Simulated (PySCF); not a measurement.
**Dipole moment and polarisability of `C=CSCC`**

C₄H₈S.
Structure used (GFN2-xTB), in Å, numbered top down from 1:
```xyz
13
C4H8S angstrom
C      1.8196    0.7316    0.0669
C      1.6139   -0.3852    0.7452
S      0.2853   -1.5165    0.6255
C     -0.8452   -0.7661   -0.5965
C     -1.6717    0.3574    0.0007
H      1.1466    1.1034   -0.6851
H      2.7002    1.3229    0.2491
H      2.3142   -0.7326    1.4898
H     -0.2447   -0.4338   -1.4422
H     -1.4816   -1.5895   -0.9195
H     -2.3342    0.7747   -0.7556
H     -1.0307    1.1503    0.3799
H     -2.2761   -0.0161    0.8241
```

Level: B3LYP/def2-SVPD (PySCF), static field, nuclei fixed, core orbitals frozen in the response. The polarisability tensor in these axes (au):

```
x   79.52  7.33  4.71
y    7.33 75.04 -6.50
z    4.71 -6.50 61.23
```

Problem. Give the principal values, the mean and the anisotropy Δα = √{½[(α1 − α2)² + (α2 − α3)² + (α1 − α3)²]}.

Solution. Principal values 56.37, 74.48 and 84.95 au; mean 71.93 au = 10.66 Å³ = 11.86 × 10⁻⁴⁰ C²·m²/J; Δα = 25.04 au (35 % of the mean).

Problem. What is the dipole moment, and where does it point?

Solution. (-0.62, 0.85, -0.79) D, 1.31 D in size, pointing from the negative to the positive side. Measured along this direction, the outermost atoms are H8 at the negative end and H11 at the positive end.

Problem. Give the principal axes and the span of the nuclei along them.

Solution. Largest value along (0.80, 0.60, 0.00), where the nuclei span 5.09 Å; middle along (-0.51, 0.69, -0.52), 4.58 Å; least along (-0.31, 0.42, 0.86), 2.74 Å. The response follows the extents in order.

Problem. In TDDFT the mean static polarisability is Σ f/ω² over all singlet excitations (ω in hartree). How much of it do the 8 lowest give? Their energies (eV) and oscillator strengths: 5.29, 0.0061; 5.48, 0.1813; 5.76, 0.0115; 6.06, 0.0187; 6.43, 0.0213; 6.70, 0.0100; 6.73, 0.0059; 7.14, 0.0295.

Solution. They add up to 6.34 au, 8.8 % of the 71.93 au; the largest single term is 4.47 au, from the state at 5.48 eV. Terms in order: 0.16, 4.47, 0.26, 0.38, 0.38, 0.17, 0.10, 0.43 au. Higher excitations give the rest. The strengths listed sum to 0.284.

Problem. In a dilute gas of rigid molecules at 350 K, how does the orientational term μ²/3kT compare with the electronic polarisability?

Solution. In Gaussian units μ²/3kT = 11.92 Å³ against 10.66 Å³, a ratio of 1.12; the Debye molar polarisation (4π/3)N_A(α + μ²/3kT) is 57.0 cm³/mol, leaving out the vibrational part.

Isolated species at its GFN2-xTB geometry (one conformer only).

These values come from a run that also computed excited states. The run took 17 s wall on one thread of an Arm Neoverse V1, shared host.
